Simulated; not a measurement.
Input:

Input:
```yaml
crystal:
  periodic: [false, false, false]
  atoms:
    - {symbol: N, position_ang: [-0.01145875, -0.00903780, 1.39223881]}
    - {symbol: C, position_ang: [0.01263897, 0.00996867, -1.53563569]}
    - {symbol: C, position_ang: [-0.00474267, 1.12265867, 0.67570418]}
    - {symbol: C, position_ang: [-0.00625950, -1.13133635, 0.66105976]}
    - {symbol: C, position_ang: [0.00517208, -1.15387594, -0.73066420]}
    - {symbol: C, position_ang: [0.00673140, 1.16326450, -0.71560952]}
    - {symbol: H, position_ang: [-0.00886093, 2.04844858, 1.25811413]}
    - {symbol: H, position_ang: [-0.01162882, -2.06460934, 1.23139120]}
    - {symbol: H, position_ang: [0.00828127, -2.14459563, -1.19613558]}
    - {symbol: H, position_ang: [0.01117802, 2.15994364, -1.16816858]}
basis:
  gaussian:
    orbitals: def2-TZVPD
hamiltonian:
  xc: {name: wB97X-V}
total_charge: -1
output: {forces: true}
```

Question: Which total energy does the run end on?

Answer: -247.65969 Eh (wB97X-V/def2-TZVPD). The basis has 258 functions. The run takes around 40 core-seconds (rough).
